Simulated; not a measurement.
Input file:

```yaml
crystal:
  periodic: [false, false, false]
  atoms:
    - {symbol: B, position_ang: [0.000000, 0.000000, 1.909700]}
    - {symbol: Si, position_ang: [0.000000, 0.000000, 0.048400]}
    - {symbol: P, position_ang: [0.000000, 0.000000, -1.958100]}
basis:
  gaussian: {orbitals: def2-SVP}
magnetization: {spin_polarized: true, initial_magnetization: 2}
hamiltonian: {xc: hf}
accuracy: high
output: {orbitals: {seedname: orbitals}}
```

```sh
$ dft run in.yaml --threads 1 --pin off --events-out ev --progress --plain --max-ram 2393MiB
```

Question: Roughly how long does this take on 1 thread of Arm Neoverse V1, shared host, and how much host memory?

Answer: 6 s wall and 0.16 GiB.

```
869 factors; integrals over basis functions are off by at most 4.0e-9 eV
mean field evaluation 1: about -17791.2250 eV, gradient 1.2e1 eV
mean field evaluation 2: about -17791.2916 eV, gradient 1.2e1 eV
mean field evaluation 4: about -17793.6720 eV, gradient 4.2e0 eV
mean field evaluation 8: about -17794.5688 eV, gradient 8.2e-1 eV
mean field evaluation 16: about -17794.9191 eV, gradient 4.2e-3 eV
mean field evaluation 32: about -17794.9191 eV, gradient 3.4e-3 eV
mean field evaluation 64: about -17794.7829 eV, gradient 1.2e0 eV
mean field evaluation 96: about -17791.8559 eV, gradient 7.0e0 eV
mean field evaluation 128: about -17794.6699 eV, gradient 2.1e0 eV
mean field evaluation 160: about -17793.2125 eV, gradient 5.3e-1 eV
mean field evaluation 192: about -17794.5038 eV, gradient 2.5e-1 eV
mean field evaluation 224: about -17794.8622 eV, gradient 5.2e-1 eV
mean field evaluation 256: about -17787.7169 eV, gradient 1.9e1 eV
mean field evaluation 288: about -17793.3981 eV, gradient 4.7e0 eV
mean field evaluation 320: about -17793.4779 eV, gradient 7.6e-1 eV
mean field evaluation 352: about -17794.6941 eV, gradient 1.2e0 eV
mean field evaluation 384: about -17794.4761 eV, gradient 8.4e-1 eV
mean field evaluation 416: about -17794.5219 eV, gradient 1.7e-6 eV
mean field evaluation 448: about -17793.3348 eV, gradient 4.9e-1 eV
mean field evaluation 480: about -17793.0985 eV, gradient 4.6e0 eV
mean field -17794.94647284 eV, -653.9522210288 hartree, gradient 2.0e-8 eV, S^2 2.767896; 12 other end points of the search recorded, 0 dependent functions left out
reference -17794.94647284 eV, -653.9522210288 hartree; 18, 16 occupied and 32, 34 virtual orbitals, 869 factors
Total energy: -17794.94647284 eV, -653.9522210288 hartree
```
